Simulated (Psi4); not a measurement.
# HF/jun-cc-pVTZ (sweep point 8) run of [HF2]− (SMILES F[H-]F)

Aim: the vertical ionisation energy of [HF2]− at HF/jun-cc-pVTZ (sweep point 8), from 2 runs. 

Program for the calculation: Psi4 1.11.

## Step 1: The structure to begin with

[HF2]− has 3 atoms, charge -1, and is taken as a singlet. SMILES: `F[H-]F`. The coordinates come from a PBE0-D4/def2-TZVPD relaxation.

A long bond or contact: F1–H2 1.143 Å.

## Step 2: The energy at HF/jun-cc-pVTZ (sweep point 8)

File job.dat:

```
memory 1.6 GB

molecule system {
  -1 1
  F     -1.83908146     0.65082168    -0.92785553
  H      0.00000000     0.00000000     0.00000000
  F      1.83908146    -0.65082168     0.92785553
  units au
  symmetry c1
}

set basis jun-cc-pVTZ
set puream true
set scf_type pk

e_tot, wfn = energy('hf', return_wfn=True)
```

Launch:

```console
$ psi4 -n 1 job.dat job.out
```

job.out, cut to the lines that bear on the results:

```text
[...]
  Running in c1 symmetry.
[...]
  Nuclear repulsion =   27.080125651462279
[...]
  Multiplicity = 1
[...]
  Nalpha       = 10
  Nbeta        = 10
[...]
    Number of basis functions: 92
[...]
   @RHF iter   1:  -199.47884076733709   -8.58331e-01   5.93030e-03 ADIIS/DIIS
[...]
   @RHF iter   7:  -199.57702362315243   -1.07329e-08   1.66382e-07 DIIS
[...]
    Orbital Energies [Eh]
    ---------------------
    Doubly Occupied:
       1A    -25.958057     2A    -25.958034     3A     -1.259127
       4A     -1.212847     5A     -0.467933     6A     -0.331071
       7A     -0.331071     8A     -0.305003     9A     -0.305003
      10A     -0.284157
[...]
  @RHF Final Energy:  -199.57702362315243
   => Energetics <=
    Nuclear Repulsion Energy =             27.0801256514622786
    One-Electron Energy =                -340.4896746428635197
    Two-Electron Energy =                 113.8325253682488380
    Total Energy =                       -199.5770236231524279
[...]
 Multipole Moments:
 ------------------------------------------------------------------------------------
     Multipole            Electronic (a.u.)      Nuclear  (a.u.)        Total (a.u.)
 ------------------------------------------------------------------------------------
 L = 1.  Multiply by 2.5417464519 to convert [e a0] to [Debye]
 Dipole X            :          0.0000000            0.0000000            0.0000000
 Dipole Y            :          0.0000000            0.0000000            0.0000000
 Dipole Z            :         -0.0000000            0.0000000           -0.0000000
 Magnitude           :                                                    0.0000000
[...]
```

It took 3.6 s on 1 thread of Intel Xeon Platinum 8259CL at 2.50GHz (Skylake/Cascade Lake), shared host; peak memory 0.35 GiB.

## Step 3: Doublet neutral HF2, same level

File calc.inp:

```
memory 1600 MB

molecule {
  0 2
  F     -1.83908146     0.65082168    -0.92785553
  H      0.00000000     0.00000000     0.00000000
  F      1.83908146    -0.65082168     0.92785553
  units au
  symmetry c1
}

set basis jun-cc-pVTZ
set reference uhf
set puream true
set scf_type pk
set maxiter 150

E, wfn = energy("hf", return_wfn=True)
```

Launch:

```console
$ psi4 calc.inp calc.out -n 1
```

calc.out, cut to the lines that bear on the results:

```text
[...]
  Running in c1 symmetry.
[...]
  Nuclear repulsion =   27.080125651462279
[...]
  Multiplicity = 2
[...]
  Nalpha       = 10
  Nbeta        = 9
[...]
    Number of basis functions: 92
[...]
   @UHF iter   1:  -199.34185601769443   -7.21346e-01   2.99220e-03 DIIS/ADIIS
[...]
   @UHF iter   8:  -199.39667579094754   -1.13796e-07   9.22806e-07 DIIS
[...]
   @S^2 Observed:                8.349262088E-01
[...]
    Orbital Energies [Eh]
    ---------------------
    Alpha Occupied:
       1A    -26.405255     2A    -26.405236     3A     -1.699335
       4A     -1.659335     5A     -0.921183     6A     -0.781750
       7A     -0.741914     8A     -0.741914     9A     -0.722289
      10A     -0.722289
    Alpha Virtual:
      11A      0.155428    12A      0.157959    13A      0.180131
      14A      0.180131    15A      0.191354    16A      0.239317
      17A      0.239317    18A      0.404528    19A      0.449691
      20A      0.678152    21A      0.704917    22A      0.704917
      23A      0.810906    24A      0.810906    25A      0.918136
[...]
  @UHF Final Energy:  -199.39667579094754
   => Energetics <=
    Nuclear Repulsion Energy =             27.0801256514622786
    One-Electron Energy =                -332.8544501178593009
    Two-Electron Energy =                 106.3776486754495068
    Total Energy =                       -199.3966757909475405
  UHF NO Occupations:
  HONO-2 :    8  A 1.9993917
  HONO-1 :    9  A 1.9585950
[...]
 Multipole Moments:
 ------------------------------------------------------------------------------------
     Multipole            Electronic (a.u.)      Nuclear  (a.u.)        Total (a.u.)
 ------------------------------------------------------------------------------------
 L = 1.  Multiply by 2.5417464519 to convert [e a0] to [Debye]
 Dipole X            :         -0.0000000            0.0000000           -0.0000000
 Dipole Y            :          0.0000000            0.0000000            0.0000000
 Dipole Z            :          0.0000000            0.0000000            0.0000000
 Magnitude           :                                                    0.0000000
[...]
```

It took 3.9 s on 1 thread of Intel Xeon Platinum 8259CL at 2.50GHz (Skylake/Cascade Lake), shared host; peak memory 0.35 GiB.

## Step 4: Summary of results

At HF/jun-cc-pVTZ (sweep point 8):

| quantity | value |
| --- | --- |
| singlet [HF2]−: total energy | -199.57702 Eh |
| singlet [HF2]−: HOMO energy | -7.73 eV |
| singlet [HF2]−: LUMO energy | 9.43 eV |
| singlet [HF2]−: HOMO–LUMO gap (to an unbound level, set by the basis) | 17.16 eV |
| doublet neutral HF2: total energy | -199.39668 Eh |
| doublet neutral HF2: dipole moment | 0.00 D |
| doublet neutral HF2: HOMO energy (highest over α and β) | -17.47 eV |
| doublet neutral HF2: LUMO energy (lowest over α and β) | -2.40 eV |
| doublet neutral HF2: ⟨S²⟩ | 0.835 |
| vertical detachment energy (to the doublet neutral) | 4.908 eV |

Removing an electron at fixed nuclei costs 4.91 eV (113 kcal/mol). −ε(HOMO) before ionisation, 7.73 eV, is 2.82 eV above this ionisation energy.
